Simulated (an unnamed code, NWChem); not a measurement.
# A correction line for PBE0/def2-SVP: dipole moment

The dipole moment in D of 6 fluorocarbon molecules: x at PBE0/def2-SVP, y as measured (NIST CCCBDB). Shapes, held fixed at every level: PBE0-D4/def2-TZVP. Programs: unnamed code, NWChem 7.3.0. A level may come from different programs for different species; with the same settings they agree closely.

| molecule | x (D) | y (D) |
| --- | --- | --- |
| C2H2F2 (vinylidene fluoride) | 1.07 | 1.38 |
| C2HF3 (trifluoroethylene) | 1.21 | 1.40 |
| CHF3 (trifluoromethane) | 1.54 | 1.65 |
| CH2F2 (difluoromethane) | 1.86 | 1.97 |
| C2H4F2 (1,1-difluoroethane) | 2.14 | ? |
| C2H3F3 (1,1,1-trifluoroethane) | 2.21 | 2.32 |

Task: Fit y = c + s·x to the known rows and predict y for C2H4F2.

Result: 
1. Means of the 5 rows: x = 1.5780, y = 1.744.
2. Σ(Δx)² = 0.87388, Σ(Δx·Δy) = 0.74284, so the slope is 0.74284/0.87388 = 0.85005.
3. Intercept: 1.744 − (0.85005) × 1.5780 = 0.403. The largest residual of the fit is 0.068.
4. C2H4F2: 0.403 + 0.85005 × 2.14 = 2.22 D.

The measured value is 2.27 D, so the prediction is off by -0.05 D, within the largest residual. Uncorrected, PBE0/def2-SVP misses C2H4F2 by -0.13 D, and the other rows by 0.17 on average. With references in doubt, neither the misses nor the line can be laid on the level alone. Left out in turn, the other rows are missed by 0.08 D on average, so much of the error is systematic among these molecules. The tabulated value of C2HF3 is in doubt (older tables, estimates, or at odds with other calculations) and kept here.

Wall times: unnamed code (2 runs, 6 to 8 atoms), 6 to 11 s each. They ran on one thread of AMD EPYC/Arm Neoverse/Intel Xeon processors. Each time covers all that its run computed. The hosts were shared with other jobs. The unnamed code was a development build.
